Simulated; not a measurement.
Two isomers of C4H11N: A = `CCCNC`, B = `CCC(C)N`.

Program: an electronic-structure code. Geometries: PBE0-D4/def2-TZVP. ΔE: electronic, gas phase. CCSD(T)/CBS adds triple-zeta CCSD(T) − MP2 to the extrapolated MP2 energy (def2 sets, frozen cores). DFT in def2-TZVPP. B3LYP here is the variant with VWN-RPA as its local correlation; programs differ in this. Each species was taken in one conformer, which may not be the lowest.

A:

```xyz
16

C    -1.446   -0.526   -1.253
C    -0.200    0.336   -1.162
C    -0.020    0.987    0.202
N     0.100    0.017    1.274
C     1.382   -0.649    1.324
H    -1.429   -1.310   -0.494
H    -1.535   -0.997   -2.235
H    -2.348    0.071   -1.086
H    -0.234    1.132   -1.914
H     0.685   -0.262   -1.403
H     0.851    1.665    0.161
H    -0.898    1.607    0.413
H    -0.084    0.468    2.160
H     2.242    0.043    1.320
H     1.496   -1.318    0.468
H     1.440   -1.264    2.224
```

B:

```xyz
16

C     0.485   -1.446    1.271
C     0.566   -0.032    0.722
C    -0.527    0.307   -0.293
C    -0.430    1.758   -0.726
N    -0.541   -0.534   -1.483
H     0.618   -2.194    0.485
H     1.258   -1.627    2.020
H    -0.484   -1.629    1.745
H     1.543    0.129    0.249
H     0.507    0.682    1.551
H    -1.497    0.161    0.200
H     0.523    1.943   -1.235
H    -0.483    2.432    0.131
H    -1.235    2.006   -1.420
H     0.337   -0.444   -1.983
H    -0.642   -1.511   -1.236
```

Task: Which is lower in electronic energy at CCSD(T)/CBS, and by how much? (Estimate.)

Result: the program gave: B, by 41.1 kJ/mol.

Task: Give E(B) − E(A) in kJ/mol with PBE0-D4, HF/def2-TZVPP, PBE-D4, MP2/def2-TZVPP, B3LYP, ωB97M-V, LDA (SPW92). (Best estimate.)

Result: the program gave: PBE0-D4 -36.9, HF/def2-TZVPP -33.1, PBE-D4 -35.8, MP2/def2-TZVPP -41.5, B3LYP -33.5, ωB97M-V -38.6, LDA (SPW92) -37.8. None reverses the order clearly.

Task: Does the order hold for the free energy at 298.15 K (harmonic terms from PBE0-D4)? (Best estimate.)

Result: The calculation gave: Yes: G(B) − G(A) = -40.4 kJ/mol, for one conformer each.

Largest T1 diagnostic: 0.009.

At CCSD(T), def2-SVP lies +7.3 kJ/mol from the extrapolated value and def2-TZVPP +1.5 kJ/mol. In def2-TZVPP, CCSD(T) changes the Hartree–Fock value by −6.5 kJ/mol (the triples alone add −0.8 kJ/mol) and MP2 changes it by −8.4 kJ/mol.

Wall-clock times of runs on species here (16 atoms): PBE-D4/def2-TZVPP single point (2 runs), 3.1 to 3.7 s each; PBE0-D4/def2-TZVPP single point (2 runs), 3.2 to 3.7 s each; B97M-V/def2-TZVPP single point (2 runs), 6 to 11 s each; wB97M-V/def2-TZVPP single point (2 runs), 9.5 to 12 s each; PBE0-D4/def2-TZVP vibrational analysis (2 runs), 2.6 to 4 min each; CCSD(T)/def2-TZVPP single point (2 runs), 5.9 to 11 min each. They ran on 4 threads of Intel Xeon Platinum 8375C or Intel Xeon Platinum 8581C. The hosts were shared, so the times are rough. The program was a development build.
